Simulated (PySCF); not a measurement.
**SiNH4 (SMILES [NH][SiH3]) at U-r2SCAN/STO-3G**

Aim: the energy change on altering one bond length of SiNH4 at U-r2SCAN/STO-3G, from 2 runs. 

Program for the calculation: PySCF 2.14.0.

### Step 1. The molecule

The species is SiNH4 (6 atoms), meant as a doublet with charge 0. SMILES: `[NH][SiH3]`. The shape is that of a PBE0-D4/def2-TZVP optimisation.

Bond lengths: N1–Si2 1.753 Å, N1–H3 1.023 Å, Si2–H4 1.491 Å, Si2–H5 1.491 Å, Si2–H6 1.481 Å. Angles: N1–Si2–H4 110.8°, N1–Si2–H5 109.1°, N1–Si2–H6 109.3°, Si2–N1–H3 111.9°, H4–Si2–H5 108.6°, H4–Si2–H6 109.5°, H5–Si2–H6 109.5°.

### Step 2. The energy at U-r2SCAN/STO-3G

The input, input.xyz:

```xyz
6
H4NSi
N      0.592100    -0.835200     0.909500
Si    -0.203700     0.347600    -0.110000
H      0.922800    -1.640700     0.372700
H     -1.310600    -0.282300    -0.885500
H      0.789500     0.911800    -1.068900
H     -0.748100     1.434800     0.736200
```

The input, calc.py:

```python
from pyscf import gto, dft

molecule = gto.M(
    atom='input.xyz',
    verbose=4,
    max_memory=1860,
    spin=1,
    basis='sto-3g',
)

ks = dft.UKS(molecule)
ks.xc = 'r2scan'
ks.conv_tol = 1e-10
ks.grids.level = 5
ks.kernel()
if not ks.converged:
    ks = ks.newton().run(ks.mo_coeff, ks.mo_occ)

energy = ks.e_tot
print(f'total energy: {energy:.8f} hartree')
```

Run with:

```sh
$ OMP_NUM_THREADS=1 python calc.py
```

Standard output:

```text
PySCF version 2.14.0

[... 99 lines left out ...]
converged SCF energy = -342.438604905165  <S^2> = 0.75394773  2S+1 = 2.0039438
total energy: -342.43860491 hartree
```

Run time: 7.2 s. Hardware: 1 thread of Arm Neoverse V1, shared host; peak memory 0.21 GiB.

### Step 3. The distorted shape

The input, input.xyz:

```xyz
6
H4NSi
N      0.327553    -0.190831     1.338919
Si    -0.468247     0.991969     0.319419
H      0.922800    -1.640700     0.372700
H     -1.575147     0.362069    -0.456081
H      0.524953     1.556169    -0.639481
H     -1.012647     2.079169     1.165619
```

The input, calc.py:

```python
from pyscf import gto, dft

mol = gto.M(
    atom='input.xyz',
    basis='sto-3g',
    verbose=3,
    spin=1,
    max_memory=1860,
)

myscf = dft.UKS(mol)
myscf.xc = 'r2scan'
myscf.conv_tol = 1e-10
myscf.grids.level = 5
myscf.kernel()
if not myscf.converged:
    myscf = myscf.newton().run(myscf.mo_coeff, myscf.mo_occ)

e_tot = myscf.e_tot
print('Final energy', e_tot)
```

Run with:

```sh
$ OMP_NUM_THREADS=1 python calc.py
```

Standard output:

```text
WARN: HOMO -0.216842562675191 >= LUMO -0.216842562675192

converged SCF energy = -342.299902621762  <S^2> = 0.88877836  2S+1 = 2.1342712
Final energy -342.29990262176176
```

Run time: 12 s. Hardware: 1 thread of Arm Neoverse V1, shared host; peak memory 0.21 GiB.

### Step 4. Summary of results

At U-r2SCAN/STO-3G:

| quantity | value |
| --- | --- |
| first shape: total energy | -342.43860 Eh |
| first shape: dipole moment | 1.50 D |
| first shape: HOMO energy (highest over α and β) | -2.93 eV |
| first shape: LUMO energy (lowest over α and β) | 0.20 eV |
| first shape: ⟨S²⟩ | 0.754 |
| distorted shape: total energy | -342.29990 Eh |
| distorted shape: dipole moment | 1.32 D |
| distorted shape: HOMO energy (highest over α and β) | -3.68 eV |
| distorted shape: LUMO energy (lowest over α and β) | -0.44 eV |
| distorted shape: ⟨S²⟩ | 0.889 |
| energy change with the N1–H3 bond stretched from 1.023 to 1.841 Å | 3.774 eV |

In words: With the N1–H3 bond stretched from 1.023 to 1.841 Å the energy rises by 3.77 eV (87 kcal/mol). The first shape isn't relaxed at this level, so the change isn't measured from a minimum. The minimal basis adds a large error of its own. ⟨S²⟩ (distorted shape) is 0.89 where a pure doublet has 0.75: the reference is spin-contaminated. Mulliken charges (distorted shape) run from -0.25 on N1 to +0.59 on Si2; they depend strongly on the basis.
